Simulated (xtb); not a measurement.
xtb input (GFN1-xTB):

```bash
xtb mol.xyz --gfn 1 --opt tight --chrg 0 --uhf 0
```
mol.xyz:
```
3

O     -0.00000000    -0.00000000    -1.68048500
C     -0.00000000    -0.00000000    -0.52503293
S      0.00000000     0.00000000     1.03712985
```

End of the output:

```
         :::::::::::::::::::::::::::::::::::::::::::::::::::::
         ::                     SUMMARY                     ::
         :::::::::::::::::::::::::::::::::::::::::::::::::::::
         :: total energy             -10.498182672100 Eh    ::
         :: gradient norm              0.000516283651 Eh/a0 ::
         :: HOMO-LUMO gap              5.224689712196 eV    ::
         ::.................................................::
         :: SCC energy               -10.604447671379 Eh    ::
         :: -> electrostatic           0.039187171794 Eh    ::
         :: repulsion energy           0.106866430651 Eh    ::
         :: dispersion energy         -0.000601431373 Eh    ::
         :: halogen bond corr.         0.000000000000 Eh    ::
         :: add. restraining           0.000000000000 Eh    ::
         :: total charge               0.000000000000 e     ::
         :::::::::::::::::::::::::::::::::::::::::::::::::::::

           -------------------------------------------------
          |                Property Printout                |
           -------------------------------------------------

    * Orbital Energies and Occupations

         #    Occupation            Energy/Eh            Energy/eV
      -------------------------------------------------------------
         1        2.0000           -0.9115361             -24.8042
         2        2.0000           -0.8553437             -23.2751
         3        2.0000           -0.6844688             -18.6253
         4        2.0000           -0.6502953             -17.6954
         5        2.0000           -0.6502953             -17.6954
         6        2.0000           -0.5853088             -15.9271
         7        2.0000           -0.4805709             -13.0770
         8        2.0000           -0.4805709             -13.0770 (HOMO)
         9                         -0.2885671              -7.8523 (LUMO)
        10                         -0.2885671              -7.8523
        11                         -0.1746543              -4.7526
        12                         -0.0747306              -2.0335
        13                         -0.0747306              -2.0335
        14                          0.0019438               0.0529
        15                          0.0019438               0.0529
        16                          0.3694519              10.0533
        17                          1.2515877              34.0574
      -------------------------------------------------------------
                  HL-Gap            0.1920038 Eh            5.2247 eV
             Fermi-level           -0.3845690 Eh          -10.4647 eV

  Mulliken/CM5 charges         n(s)   n(p)   n(d)
     1O    -0.37502 -0.41847   1.722  4.653  0.000
     2C     0.49850  0.56211   1.025  2.476  0.000
     3S    -0.12348 -0.14365   1.904  4.225 -0.006

Wiberg/Mayer (AO) data.
largest (>0.10) Wiberg bond orders for each atom

 ---------------------------------------------------------------------------
     #   Z sym  total        # sym  WBO       # sym  WBO       # sym  WBO
 ---------------------------------------------------------------------------
     1   8 O    2.276 --     2 C    1.914     3 S    0.362
     2   6 C    3.889 --     3 S    1.975     1 O    1.914
     3  16 S    2.337 --     2 C    1.975     1 O    0.362
 ---------------------------------------------------------------------------

Topologies differ in total number of bonds
Writing topology from bond orders to xtbtopo.mol

 dipole moment from electron density (au)
     X       Y       Z
  -0.0000   0.0000   0.6488  total (Debye):    1.649

           -------------------------------------------------
          |                Geometry Summary                 |
           -------------------------------------------------

      molecular mass/u    :       60.0749282
   center of mass at/Å    :        0.0000000      -0.0000000      -0.0031882
Note: The following floating-point exceptions are signalling: IEEE_UNDERFLOW_FLAG IEEE_DENORMAL
normal termination of xtb
  moments of inertia/u·Å² :        0.2428555E-29   0.8166959E+02   0.8166959E+02
rotational constants/cm⁻¹ :        0.6941424E+31   0.2064126E+00   0.2064126E+00

 * 2 selected distances

     #   Z          #   Z                                           value/Å
     1   8 O        2   6 C                                       1.1580397 (min)
     2   6 C        3  16 S                                       1.5401940 (max)

 * 2 distinct bonds (by element types)

   Z      Z             #   av. dist./Å        max./Å        min./Å
   6 C    8 O           1     1.1580397     1.1580397     1.1580397
   6 C   16 S           1     1.5401940     1.5401940     1.5401940

optimized geometry written to: xtbopt.xyz

           -------------------------------------------------
          | TOTAL ENERGY              -10.498182672100 Eh   |
          | GRADIENT NORM               0.000516283651 Eh/α |
          | HOMO-LUMO GAP               5.224689712196 eV   |
           -------------------------------------------------

------------------------------------------------------------------------
------------------------------------------------------------------------
 total:
 SCF:
 ANC optimizer:
```
